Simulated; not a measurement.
Relaxation of C₂H₂FN (6 atoms, charge 0, multiplicity 1), to a largest force component of 0.02 eV/Å in at most 50 steps.

All numbers below come from RKS PBE-D4/def2-SVP.

```xyz
6
Properties=species:S:1:pos:R:3
N -0.424 1.051 -0.276
C -0.051 -0.291 -0.043
C 0.268 -1.418 0.145
F 0.766 -2.673 0.382
H -0.623 0.235 0.721
H -0.733 1.619 0.555
```

**Question.** Where does it end, and by what steps?

**Answer.** The run converged. After 10 steps the energy has fallen by 4.037 eV; H5 moved furthest, 1.14 Å. The start is strongly strained (largest force component 9 eV/Å), so its close contacts needn't be bonds. Parted: C2–H5 (1.09 → 2.01 Å).

```csv
step,energy less start (eV),largest force component (eV/Å),accepted
0,0.0000,8.720,yes
1,-0.7735,1.778,yes
2,-1.2486,2.886,yes
3,-1.7557,4.251,yes
4,-2.6290,3.904,yes
5,-3.4734,2.333,yes
6,-3.9231,0.896,yes
7,-4.0325,0.241,yes
8,-4.0363,0.086,yes
9,-4.0366,0.027,yes
10,-4.0367,0.017,yes
```

```xyz
6
Properties=species:S:1:pos:R:3
N -0.680 0.768 0.072
C -0.048 -0.432 0.164
C 0.515 -1.514 0.167
F 1.114 -2.663 0.185
H -1.593 0.798 0.536
H -0.106 1.567 0.361
```

Whether the end is a true minimum wasn't checked by a vibrational analysis.

Time of the run: 28 s on 1 thread of Arm Neoverse N1, with other jobs on the host, peak memory 0.12 GiB.
